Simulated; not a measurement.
The input, for the program:

```yaml
crystal:
  periodic: [false, false, false]
  atoms:
    - {symbol: C, position_ang: [0.000000, 0.000000, 1.154197]}
    - {symbol: Li, position_ang: [0.000000, 0.000000, -2.724921]}
    - {symbol: H, position_ang: [0.000000, 1.780357, 2.505589]}
    - {symbol: H, position_ang: [0.000000, -1.780357, 2.505589]}
basis:
  gaussian: {orbitals: 6-31G}
magnetization: {spin_polarized: true, initial_magnetization: 1}
hamiltonian: {xc: {name: r2SCAN}}
correlation: {method: ccsdt_q, electrons: valence}
```

```sh
$ dft run in.yaml --threads 1 --pin off --events-out ev --progress --plain --max-ram 2393MiB
```

Log:

```
489 factors; integrals over basis functions are off by at most 1.3e-7 eV
mean field evaluation 1: about -1259.6163 eV, gradient 9.4e0 eV
mean field evaluation 2: about -1259.6156 eV, gradient 9.4e0 eV
mean field evaluation 4: about -1257.8702 eV, gradient 1.9e1 eV
mean field evaluation 8: about -1260.1855 eV, gradient 6.5e0 eV
mean field evaluation 16: about -1261.5013 eV, gradient 2.6e-1 eV
mean field evaluation 32: about -1255.6482 eV, gradient 2.3e1 eV
mean field evaluation 64: about -1261.4280 eV, gradient 2.4e0 eV
mean field evaluation 96: about -1261.0271 eV, gradient 9.6e-2 eV
mean field evaluation 128: about -1259.2992 eV, gradient 3.6e-1 eV
mean field evaluation 160: about -1260.9295 eV, gradient 1.5e0 eV
...
cycle 120  -3.05891828 eV  change   -1.7e-8 eV  update   2.4e-7
cycle 121  -3.05891823 eV  change    4.8e-8 eV  update   2.2e-7
cycle 122  -3.05891814 eV  change    9.4e-8 eV  update   2.0e-7
cycle 123  -3.05891801 eV  change    1.3e-7 eV  update   1.8e-7
cycle 124  -3.05891788 eV  change    1.2e-7 eV  update   1.7e-7
cycle 125  -3.05891774 eV  change    1.4e-7 eV  update   1.6e-7
cycle 126  -3.05891765 eV  change    9.3e-8 eV  update   1.5e-7
cycle 127  -3.05891755 eV  change    9.9e-8 eV  update   1.3e-7
cycle 128  -3.05891747 eV  change    8.0e-8 eV  update   1.1e-7
cycle 129  -3.05891737 eV  change    9.3e-8 eV  update   9.7e-8
perturbative correction -0.05551778 eV, -0.0020402409 hartree
WARN: the results are in doubt because among natural orbitals full CI differs from the method by -0.316 eV
Total energy: -1256.44489448 eV, -46.1734982231 hartree
In doubt: among natural orbitals full CI differs from the method by -0.316 eV
```

Ran on 1 thread of Arm Neoverse V2, shared host: 29 s wall, 0.2 GiB peak host memory.
